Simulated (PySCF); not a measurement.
Geometries of 3 isomers of C3H7P, from PBE0-D3(BJ)/def2-SVP geometry optimisation, gas phase (PySCF 2.14.0). One conformer each, no zero-point energy, no frequencies.

Question: Which isomer lies lowest at this level?
A.
```xyz
11
angstrom
C      1.536    0.152    0.093
P     -0.048   -0.244    0.977
C     -1.111   -0.757   -0.451
C     -1.255    0.685   -0.077
H      1.384    0.382   -0.972
H      2.225   -0.703    0.175
H      2.018    1.017    0.575
H     -1.938   -1.433   -0.211
H     -0.612   -1.000   -1.395
H     -2.183    0.997    0.415
H     -0.853    1.439   -0.761
```
B.
```xyz
11
angstrom
C      1.984   -0.177   -0.643
C      1.004   -0.337    0.251
P     -0.268    0.885    0.703
C     -1.804   -0.017    0.178
H      2.054    0.720   -1.267
H      2.760   -0.937   -0.782
H      0.986   -1.253    0.858
H     -0.122    1.722   -0.445
H     -1.737   -0.429   -0.839
H     -2.659    0.673    0.237
H     -1.992   -0.838    0.886
```
C.
```xyz
11
angstrom
C     -1.351   -0.384   -0.089
C      0.153   -0.432   -0.351
C      0.826    0.875   -0.088
P      2.034    1.277    0.998
H     -1.841    0.391   -0.699
H     -1.559   -0.158    0.967
H     -1.823   -1.349   -0.331
H      0.323   -0.703   -1.410
H      0.621   -1.224    0.254
H      0.449    1.713   -0.694
H      2.206   -0.033    1.566
```

Answer: A. That is `CP1CC1`, 7.5 kcal/mol below the next.

```
    SMILES          atoms numbered as above      E (Eh)  relative (kcal/mol)  relative (kJ/mol)  dipole (D)
    CP1CC1     [CH3:1][P:2]1[CH2:3][CH2:4]1  -459.39983                  0.0                0.0        1.27
[H]/P=C\CC  [H]/[P:4]=[CH:3]\[CH2:2][CH3:1]  -459.38785                  7.5               31.5        1.71
     C=CPC      [CH2:1]=[CH:2][PH:3][CH3:4]  -459.38652                  8.4               35.0        1.18
```

As drawn, the lowest has a three-membered ring, which the highest lacks; the highest has a C=C bond outside aromatic rings, which the lowest lacks.

Run times: 3 timed runs behind this (PBE0-D3(BJ)/def2-SVP geometry optimisation; inputs of 11 atoms) took 12 to 22 s of wall time each, on one thread of various Arm Neoverse processors. The hosts were shared, so the times are rough.
